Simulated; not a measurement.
in.yaml

```yaml
crystal:
  periodic: [false, false, false]
  atoms:
    - {symbol: In, position_ang: [0.000000, 0.000000, -0.028028]}
    - {symbol: H, position_ang: [0.000000, 1.108090, 1.596371]}
    - {symbol: H, position_ang: [0.000000, -1.108090, 1.596371]}
basis:
  gaussian: {orbitals: def2-SVP, fitting: {mean_field: def2-universal-jkfit}}
total_charge: 1
magnetization: {spin_polarized: true, initial_magnetization: 2}
hamiltonian: {xc: hf}
output: {orbitals: {seedname: orbitals}}
```

```sh
$ dft run in.yaml --threads 1 --pin off --events-out ev --progress --plain --max-ram 2393MiB
```

Output:

```
254 factors; integrals over basis functions are off by at most 4.7e-1 eV
mean field evaluation 1: about -5169.7994 eV, gradient 6.0e0 eV
mean field evaluation 2: about -5170.3080 eV, gradient 2.6e0 eV
mean field evaluation 4: about -5170.4574 eV, gradient 2.9e-1 eV
mean field -5170.46040987 eV, -190.0109153987 hartree, gradient 1.9e-5 eV, S^2 2.065056; 0 other end points of the search recorded, 0 dependent functions left out
reference -5170.46040987 eV, -190.0109153987 hartree; 12, 10 occupied and 24, 26 virtual orbitals, 254 factors
Total energy: -5170.46040987 eV, -190.0109153987 hartree
```

Ran on 1 thread of Intel Xeon, shared host: 0.66 s wall, 0.19 GiB peak host memory.
